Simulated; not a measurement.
Results of PBE (PAW) for rock-salt ScN.

The run printed, among other lines:

```
Crystal: 2 atoms, lattice volume = 21.574 Å³
Basis set: ecut = 520 eV, 561 PW (Γ), exchange–correlation on 48×48×48 points (8 copies of the dense FFT grid, shifted against one another)
Bands: 12, of which v1, the nominal top of the filled ones, is band 8 counted from 1 (7 counted from 0)
Symmetry: 48 space group operations
Space group: Fm-3m (ITA 225), of the structure as read, at distance tolerance 2.8e-5 Å
k-points: 104 of 2744
Functional: x = pbe(κ = 0.804, μ = 0.2195149727645171), c = pbe(β = 0.06672455060314922)
SCF iter   1: F=—  HF=-2523.575090 eV  |F-HF|=—  |Δ(HF+E_count)|=         —  Δρ=1.13e-3  dr2=1.38e-4
SCF iter   2: F=—  HF=-2523.574708 eV  |F-HF|=—  |Δ(HF+E_count)|=   3.82e-4  Δρ=4.07e-4  dr2=9.80e-6
  ...
SCF iter   5: F=—  HF=-2523.574734 eV  |F-HF|=—  |Δ(HF+E_count)|=   1.65e-9  Δρ=2.14e-6  dr2=5.54e-10
SCF iter   6: F=-2523.574734 eV  HF=-2523.574734 eV  |F-HF|=1.09e-11  |Δ(HF+E_count)|=  1.77e-10  Δρ=6.59e-7  dr2=3.87e-11
SCF 1 converged in 6 iterations: F = -2523.574734 eV  dr2 = 3.87e-11
SCF converged after 6 iterations
Free energy (F): -2523.574734 eV
Internal energy: -2523.574732 eV  (E = F + TS)
E sigma→0 (E₀):  -2523.574733 eV
Fermi energy:    13.345558 eV
--- Forces (eV/Å), atoms counted from 1 ---
  atom   1  Sc    -0.00000000     0.00000000     0.00000000
  atom   2  N      0.00000000    -0.00000000    -0.00000000
--- Stress (GPa, compression-positive) ---
       13.971208      -0.000000       0.000000
       -0.000000      13.971208      -0.000000
        0.000000       0.000000      13.971208
  P = ⅓ Tr σ = 13.9712 GPa (139.712 kbar)
```

Task: Write an input file that produces this run.

Result: This is not unique; one that fits is 
Input:
```yaml
crystal:
  lattice:
    - [0.0, 2.2095475801, 2.2095475801]
    - [2.2095475801, 0.0, 2.2095475801]
    - [2.2095475801, 2.2095475801, 0.0]
  atoms:
    - { symbol: Sc, position: [0.0, 0.0, 0.0] }
    - { symbol: N, position: [0.5, 0.5, 0.5] }
basis:
  ecutwfc: 520
  ecutrho_ratio: 4
  xc_grid: 2
kpoints:
  mp_grid: { grid: [14, 14, 14] }
hamiltonian:
  xc: pbe
  dispersion: none
  pseudopotentials: { kind: paw }
scf:
  occupations: { method: fermi_dirac, width: 0.01 }
  convergence: { dr2_threshold: 0.0000000002 }
output:
  forces: true
  stress: true
  eigenvalues: true
```

The cell is one volume of an energy–volume scan, off the minimum.

Note: the run finds no gap at this volume, although the solid has one.
